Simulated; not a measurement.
Job for the program: R-CAM-B3LYP/def2-TZVPPD on CH2O2 (SMILES O=CO) with ghost functions. Files ending in .json are basis or fitting sets from the Basis Set Exchange.

Input:
```yaml
crystal:
  periodic: [false, false, false]
  atoms:
    - {symbol: O, position_ang: [1.12178895, -0.67055035, 3.58050977]}
    - {symbol: C, position_ang: [0.30283116, 0.05750317, 4.06433747]}
    - {symbol: O, position_ang: [-0.61750421, 0.75422688, 3.38031927]}
    - {symbol: H, position_ang: [0.19275095, 0.25478143, 5.13838101]}
    - {symbol: H, position_ang: [-0.49924853, 0.56296253, 2.43373375]}
basis:
  gaussian:
    orbitals: def2-TZVPPD.json
    ghost_atoms:
      - {symbol: C, position_ang: [-0.06824196, 0.02252586, 0.09792465]}
      - {symbol: H, position_ang: [0.13407611, -0.23224213, -0.94107395]}
      - {symbol: H, position_ang: [0.63390243, -0.50677111, 0.74136427]}
      - {symbol: H, position_ang: [0.04871745, 1.09984186, 0.22239125]}
      - {symbol: H, position_ang: [-1.09088199, -0.27278662, 0.33653979]}
hamiltonian:
  xc: {name: CAM-B3LYP}
scf: {lower_state_search: off}
```

The log:

```
WARN dft: RAYON_NUM_THREADS=1 ignored (pool sized by the plan → 1); use --threads N
Functional definition: CAM-B3LYP
these checks for a lower state are left out or cut short: stability, starts, cluster_reference, orbital_swaps, neighbouring_geometries, increment
integrals: 0.17 GiB planned
1024 factors; their error is unknown
integrals: 0.21 GiB planned
371 factors; integrals over basis functions are off by at most 3.1e-5 eV
mean field: 1.53 GiB planned
mean field evaluation 1: about -5159.5861 eV, gradient 5.5e1 eV
mean field evaluation 2: about -5155.9878 eV, gradient 7.3e1 eV
mean field evaluation 4: about -5164.2256 eV, gradient 3.7e0 eV
mean field evaluation 8: about -5164.2466 eV, gradient 3.6e-2 eV
mean field evaluation 16: about -5164.2517 eV, gradient 4.9e-6 eV
mean field -5164.25165324 eV, -189.7827478010 hartree, gradient 5.0e-6 eV, S^2 0.000000; 0 other end points of the search recorded, 0 dependent functions left out
reference -5164.25176879 eV, -189.7827520473 hartree; 12, 12 occupied and 244, 244 virtual orbitals, 1024 factors
Total energy: -5164.25176879 eV, -189.7827520473 hartree
Checks for a lower state left out: stability, starts, cluster_reference, orbital_swaps, neighbouring_geometries, increment
```

Self-consistency was reached.

Cost: about 6 core-seconds (a rough figure).
